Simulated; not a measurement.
System: anti-La2O3-type Mg3Sb2. Method: PBEsol-D3(BJ) (PAW).

Numerical settings: plane-wave cutoff 520 eV, 12×12×6 k mesh (along the axes of the cell as run), Fermi–Dirac smearing 0.01 eV, scalar-relativistic PAW data made under PBE.

Cell (relaxed at this level):

```xyz
5
Lattice="2.2416 -3.8825 0.0000 2.2416 3.8825 0.0000 0.0000 0.0000 7.0576" Properties=species:S:1:pos:R:3 pbc="T T T"
Mg     0.0000     0.0000     0.0000
Mg     2.2416     1.2942     4.4596
Mg     2.2416    -1.2942     2.5980
Sb     2.2416     1.2942     1.5661
Sb     2.2416    -1.2942     5.4915
```

Question: What does this level give for the bulk modulus B0, band gap, smallest direct gap on the k points sampled and pressure derivative B′ of the bulk modulus?

Answer: 
bulk modulus B0: 50.0 GPa
band gap: 0.13 eV
smallest direct gap on the k points sampled: 1.21 eV
pressure derivative B′ of the bulk modulus: 4.2

Note: the bulk modulus comes from volumes at which shape and atoms were relaxed.

Spin–orbit coupling is not included; it can close the smallest gap of 0.13 eV.

Static lattice: no zero-point or thermal effects.

The program is a quantum-chemistry and plane-wave code.
